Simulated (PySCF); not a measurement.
Work out the structure from these simulated measurements.

Elements present: C, F and H. Monoisotopic mass: 78.0281 u.

| Property | Result |
| --- | --- |
| Valence photoelectron | vertical ionisation energy: 10.41 eV [ΔSCF CAM-B3LYP/def2-SVPD] |
| XPS | C1s 291.1, C1s 293.3, C1s 293.5, F1s 692.4, F1s 693.5 eV [ΔSCF SCAN, pcX-2 on the ionised atom, pcseg-1 elsewhere, spin-free X2C] |
| Dipole | 1.93 D [CAM-B3LYP/def2-SVPD] |
| Polarisability | 39.9 au [CAM-B3LYP/def2-SVPD] |
| UV, strongest line | among the 10 lowest singlet transitions: S2 at 7.37 eV (168 nm, f = 0.307) [TDDFT CAM-B3LYP/def2-SVPD] |
| Triplet | lowest triplet excitation (Tamm–Dancoff): 4.35 eV [TDA CAM-B3LYP/def2-SVPD] |
| Rotational structure | rotational constants A, B, C: 14.239, 2.622, 2.379 GHz [PBE0-D3(BJ)/def2-SVP] |
| UV, first state | lowest singlet excitation: 7.27 eV (171 nm, f = 0.082) [TDDFT CAM-B3LYP/def2-SVPD] |

Electronic properties: PySCF, gas phase, density fitting. Levels stand in brackets. Geometry: PBE0-D3(BJ)/def2-SVP, one conformer, isolated molecule.

Q: Which formula fits the mass and the elements?

A: C3H4F2 (calculated 78.0281). No other formula that holds each of these elements comes within 0.0003 u with a fitting electron parity and a possible valence count.

Q: Give a SMILES that accounts for the data.

A: Numbering: `[F:1]/[CH:2]=[CH:3]\[CH2:4][F:5]`. Its formula, C3H4F2, gives 1 degree of unsaturation: 0 rings and 1 π bond in the structure found. The core levels belong to: C1s 291.1 eV, alkene CH carbon [C3]; C1s 293.3 eV, vinylic C–F carbon [C2]; C1s 293.5 eV, sp3 C–F carbon [C4]; F1s 692.4 eV, alkyl fluorine [F5]; F1s 693.5 eV, vinyl fluorine [F1]. The first electron is taken from the HOMO, whose largest Löwdin shares are 0.36 on the alkene CH carbon, 0.31 on the vinylic C–F carbon, 0.15 on the vinyl fluorine and 0.06 on the sp3 C–F carbon. The optimised geometry has point group C1 and is an asymmetric top. Structure: `F/C=C\CF`. Computed isomers that give other values at the same levels: `C=CC(F)F` (rotational constant A: 9.000 GHz; this holds for the one conformer computed); `FC1(F)CC1` (core binding energies: C1s 291.4 (×2), C1s 295.6, F1s 693.4 (×2) eV); `C/C(F)=C/F` (core binding energies: C1s 291.7, C1s 292.8, C1s 293.2, F1s 693.2, F1s 693.2 eV). The assignments are read from this structure; whether some other isomer fits the data as well wasn't checked.

Shape of the structure used: `[F:1]/[CH:2]=[CH:3]\[CH2:4][F:5]`: C2–C3–C4–F5 129°.

Cost: 6 timed runs behind this (inputs of 9 atoms) took 11 to 24 s of wall time each (median 17 s), on one thread of Arm Neoverse V2 (where recorded). Among them: TDDFT CAM-B3LYP/def2-SVPD, 16 s; PBE0-D3(BJ)/def2-SVP geometry optimisation (2 runs), 18 to 21 s each. The times give a sense of scale, and aren't a controlled comparison. Some hosts were shared with other jobs, which can slow a run.
